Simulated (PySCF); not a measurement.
Gas-phase reaction: 3 CHF + C4H10 (isobutane) → CHF3 + 6 CH2

Method: PySCF energies (xtb for GFN2) plus ideal-gas RRHO corrections (1 bar). † marks an energy on the PBE0/def2-TZVP geometry and frequencies; other levels use their own. 6-31G* has spherical d functions here. Open shells (unrestricted): CH2 (multiplicity 3); the rest are closed-shell singlets. GFN2 has no spin-polarisation term. CHF: computed as isolated molecules; such fragments, hydroxides, amides, oligomers or adducts are transient or little studied in the gas. The harmonic model lacks anharmonicity and excited electronic states, which grow with temperature; levels with a mode under 35 cm⁻¹ are left out. Internal rotation in C4H10 (isobutane) is treated as a harmonic vibration of one conformer, which makes the entropy rough.

ΔH° and ΔS° at 298 K: BLYP/def2-TZVP† 1311 kJ, 469 J/K; GFN2-xTB 2191 kJ, 469 J/K; HF/6-31G* 595 kJ, 474 J/K.

Q: With the heat capacities included, give log10 K (1 bar) at 1000, 1200, 1400, 1600, 1800 K from BLYP/def2-TZVP†, GFN2-xTB, HF/6-31G*.

A: 
```csv
T (K),BLYP/def2-TZVP†,GFN2-xTB,HF/6-31G*
1000,-43.1,-88.8,-5.3
1200,-31.6,-69.6,-0.1
1400,-23.4,-56.0,3.7
1600,-17.3,-45.8,6.4
1800,-12.6,-37.8,8.6
```
